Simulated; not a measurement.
Born–Oppenheimer molecular dynamics of CHF3 + H2O (8 atoms, charge 0, multiplicity 1). It starts from a relaxed structure.

Computed with RKS revPBE-D4/def2-SVP.

| Item | Value |
| --- | --- |
| ensemble | NVT, Langevin thermostat |
| time step | 0.25 fs |
| steps asked | 100 |
| set temperature | 400 K |
| friction | 0.05 /fs |
| seed | 98318 |

Frames 1.25 fs apart, positions in Å, forces in eV/Å.

Velocities at 2.5 fs (Å/ps):

```
O 2.06 -7.65 -1.80
H 5.69 -2.72 11.06
H -3.50 34.35 -21.21
F 2.91 0.12 -0.73
C -2.42 2.88 -2.82
F -0.29 0.50 3.27
F 0.25 3.77 -2.15
H -13.88 -5.14 -4.64
```

```xyz
8
Properties=species:S:1:pos:R:3:forces:R:3 time_fs=2.5 energy_less_start_eV=0.098 T=207
O 0.156 -0.293 -1.921 -2.18 1.24 0.58
H 0.268 0.681 -1.726 0.29 -0.87 -0.25
H -0.860 -0.304 -1.762 1.91 -0.36 -0.35
F -1.193 -0.301 0.836 -0.51 0.06 0.05
C 0.112 -0.041 1.045 0.27 -0.35 -0.08
F 0.339 1.259 0.742 0.05 0.12 -0.14
F 0.388 -0.216 2.352 0.02 -0.07 0.03
H 0.700 -0.719 0.385 0.16 0.22 0.15
8
Properties=species:S:1:pos:R:3:forces:R:3 time_fs=3.8 energy_less_start_eV=0.103 T=203
O 0.157 -0.299 -1.922 -1.84 1.36 0.49
H 0.277 0.670 -1.718 0.46 -0.76 -0.24
H -0.850 -0.269 -1.793 1.40 -0.59 -0.27
F -1.188 -0.300 0.834 -0.86 0.06 0.04
C 0.109 -0.036 1.042 0.37 -0.50 0.03
F 0.336 1.259 0.747 0.09 0.33 -0.26
F 0.389 -0.212 2.348 0.03 -0.10 0.16
H 0.682 -0.723 0.388 0.34 0.20 0.05
8
Properties=species:S:1:pos:R:3:forces:R:3 time_fs=5.0 energy_less_start_eV=0.099 T=203
O 0.160 -0.303 -1.922 -0.72 0.56 0.13
H 0.285 0.643 -1.720 0.78 0.21 -0.04
H -0.817 -0.244 -1.834 -0.04 -0.74 -0.11
F -1.185 -0.300 0.835 -1.10 0.08 0.02
C 0.107 -0.029 1.041 0.40 -0.73 0.06
F 0.331 1.260 0.751 0.13 0.56 -0.36
F 0.391 -0.207 2.343 0.07 -0.12 0.33
H 0.670 -0.724 0.391 0.48 0.20 -0.04
8
Properties=species:S:1:pos:R:3:forces:R:3 time_fs=6.2 energy_less_start_eV=0.147 T=193
O 0.159 -0.308 -1.921 0.50 -0.44 -0.16
H 0.296 0.618 -1.726 1.04 1.20 0.20
H -0.790 -0.227 -1.876 -1.52 -0.74 -0.05
F -1.185 -0.299 0.837 -1.11 0.10 0.01
C 0.107 -0.023 1.042 0.25 -0.89 0.10
F 0.328 1.263 0.756 0.17 0.75 -0.46
F 0.390 -0.200 2.341 0.11 -0.16 0.47
H 0.665 -0.721 0.395 0.55 0.18 -0.10
8
Properties=species:S:1:pos:R:3:forces:R:3 time_fs=7.5 energy_less_start_eV=0.168 T=235
O 0.159 -0.312 -1.919 1.07 -0.65 -0.18
H 0.310 0.611 -1.739 1.05 1.32 0.25
H -0.780 -0.221 -1.918 -2.09 -0.64 -0.09
F -1.188 -0.298 0.839 -0.99 0.12 0.01
C 0.106 -0.015 1.045 0.34 -1.36 -0.34
F 0.322 1.266 0.760 0.19 0.93 -0.52
F 0.388 -0.193 2.338 0.16 -0.19 0.73
H 0.674 -0.724 0.392 0.28 0.48 0.14
8
Properties=species:S:1:pos:R:3:forces:R:3 time_fs=8.8 energy_less_start_eV=0.105 T=346
O 0.161 -0.314 -1.919 -0.04 0.28 -0.04
H 0.330 0.629 -1.754 0.60 0.26 0.06
H -0.804 -0.231 -1.961 -0.53 -0.52 -0.04
F -1.192 -0.297 0.840 -0.84 0.10 0.04
C 0.103 -0.009 1.051 0.45 -1.57 -0.85
F 0.316 1.270 0.764 0.17 1.09 -0.56
F 0.387 -0.184 2.335 0.17 -0.27 1.08
H 0.691 -0.714 0.392 0.01 0.62 0.31
8
Properties=species:S:1:pos:R:3:forces:R:3 time_fs=10.0 energy_less_start_eV=0.111 T=352
O 0.163 -0.314 -1.917 -1.08 1.12 -0.06
H 0.351 0.653 -1.773 0.08 -0.78 -0.10
H -0.833 -0.250 -2.008 1.05 -0.32 0.15
F -1.198 -0.296 0.839 -0.63 0.06 0.10
C 0.100 -0.005 1.059 0.46 -1.45 -1.31
F 0.310 1.273 0.769 0.12 1.25 -0.58
F 0.387 -0.173 2.333 0.16 -0.37 1.50
H 0.710 -0.690 0.400 -0.15 0.49 0.30
8
Properties=species:S:1:pos:R:3:forces:R:3 time_fs=11.2 energy_less_start_eV=0.154 T=295
O 0.164 -0.308 -1.915 -1.51 1.17 -0.22
H 0.374 0.665 -1.788 -0.30 -1.12 -0.15
H -0.846 -0.275 -2.062 1.86 -0.03 0.36
F -1.203 -0.294 0.838 -0.41 0.03 0.16
C 0.098 -0.001 1.065 0.28 -1.26 -1.54
F 0.304 1.274 0.770 0.09 1.46 -0.59
F 0.388 -0.164 2.331 0.14 -0.44 1.83
H 0.723 -0.663 0.411 -0.15 0.21 0.14
8
Properties=species:S:1:pos:R:3:forces:R:3 time_fs=12.5 energy_less_start_eV=0.183 T=344
O 0.167 -0.301 -1.912 -1.57 0.41 -0.38
H 0.397 0.657 -1.804 -0.43 -0.62 -0.12
H -0.839 -0.297 -2.110 2.05 0.22 0.51
F -1.209 -0.295 0.838 -0.10 0.00 0.20
C 0.099 0.000 1.069 -0.49 -0.63 -1.23
F 0.299 1.273 0.770 0.09 1.63 -0.62
F 0.387 -0.154 2.331 0.14 -0.51 2.14
H 0.726 -0.630 0.440 0.31 -0.51 -0.50
8
Properties=species:S:1:pos:R:3:forces:R:3 time_fs=13.8 energy_less_start_eV=0.210 T=333
O 0.169 -0.295 -1.913 -1.05 -0.83 -0.38
H 0.413 0.637 -1.832 -0.31 0.44 -0.05
H -0.808 -0.322 -2.154 1.41 0.40 0.45
F -1.217 -0.298 0.837 0.28 -0.01 0.25
C 0.102 -0.002 1.071 -1.39 0.12 -0.82
F 0.295 1.273 0.768 0.06 1.68 -0.61
F 0.386 -0.147 2.332 0.15 -0.58 2.27
H 0.726 -0.600 0.456 0.84 -1.23 -1.10
8
Properties=species:S:1:pos:R:3:forces:R:3 time_fs=15.0 energy_less_start_eV=0.239 T=330
O 0.164 -0.292 -1.910 1.14 -1.47 0.29
H 0.432 0.622 -1.870 -0.17 1.10 -0.07
H -0.750 -0.339 -2.176 -0.92 0.39 -0.19
F -1.225 -0.301 0.839 0.67 0.00 0.26
C 0.105 -0.003 1.070 -1.85 0.49 -0.50
F 0.291 1.274 0.766 0.01 1.63 -0.58
F 0.385 -0.141 2.335 0.13 -0.62 2.04
H 0.735 -0.579 0.452 0.97 -1.52 -1.25
8
Properties=species:S:1:pos:R:3:forces:R:3 time_fs=16.2 energy_less_start_eV=0.259 T=268
O 0.163 -0.289 -1.906 2.80 -1.27 0.98
H 0.460 0.619 -1.910 -0.26 0.93 -0.17
H -0.714 -0.354 -2.198 -2.48 0.35 -0.79
F -1.231 -0.307 0.839 0.95 0.05 0.25
C 0.106 -0.004 1.063 -1.49 0.21 -0.48
F 0.290 1.277 0.763 -0.05 1.44 -0.56
F 0.384 -0.137 2.341 0.06 -0.61 1.51
H 0.753 -0.582 0.433 0.47 -1.11 -0.74
```

Of the whole run (25 fs, mean temperature of the second half 393 K): A run of 0.025 ps of so small a system gives no equilibrium averages.

The run took 67 s on 1 CPU thread of a shared host.
